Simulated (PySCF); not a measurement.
**$^{17}$O chemical shifts**

Calculated, not measured (PySCF): PBE0-D3(BJ)/def2-SVP geometry, PBE0/pcSseg-1 with gauge-including orbitals. Rapidly exchanging positions averaged, non-relativistic Hamiltonian, gas phase, single conformer.

Shieldings were converted by a linear fit to measured shifts: $^{17}$O: δ = 264.06 − 0.892σ (rms 13.4 ppm, 147 shifts, 14.2 ppm with the 1 outlier that the fit left out vs liquid water, solution or neat liquid). Occasional misses reach two or three times the rms, and more in compound classes unlike the fitted ones.

(1) Give the $^{17}$O shifts of `FC(F)O[C@@H]1CCO[SiH2]1`, `FC(F)[C@H]1CCO[SiH2]O1`.

(2) Order these by $^{17}$O shift, lowest first.
A. C=C(O[SiH3])C(F)(F)F
B. [O+]#[Si-]
C. FC(F)C1CO[SiH2]OC1

Results:

(1) 
```
                                                    compound                                       environment  δ (ppm)
[F:1][CH:2]([F:3])[O:4][C@@H:5]1[CH2:6][CH2:7][O:8][SiH2:9]1                                  O4: ether oxygen     63.2
[F:1][CH:2]([F:3])[O:4][C@@H:5]1[CH2:6][CH2:7][O:8][SiH2:9]1  O8: oxygen bonded to C, Si, in a 5-membered ring     -7.4
 [F:1][CH:2]([F:3])[C@H:4]1[CH2:5][CH2:6][O:7][SiH2:8][O:9]1  O9: oxygen bonded to C, Si, in a 6-membered ring      5.8
 [F:1][CH:2]([F:3])[C@H:4]1[CH2:5][CH2:6][O:7][SiH2:8][O:9]1  O7: oxygen bonded to C, Si, in a 6-membered ring      0.3
```

(2) C (1.2 ppm, oxygen bonded to C, Si, in a 6-membered ring), A (39.5 ppm, oxygen bonded to C, Si), B (518.7 ppm, oxygen bonded to Si).

Run times: 5 timed runs behind this (PBE0/pcSseg-1 NMR shielding; inputs of 2 to 17 atoms) took 1.2 to 44 s of wall time each (median 25 s), on one thread of Arm Neoverse V1 or Arm Neoverse V2 (where recorded). Some hosts were shared, so the times are rough.
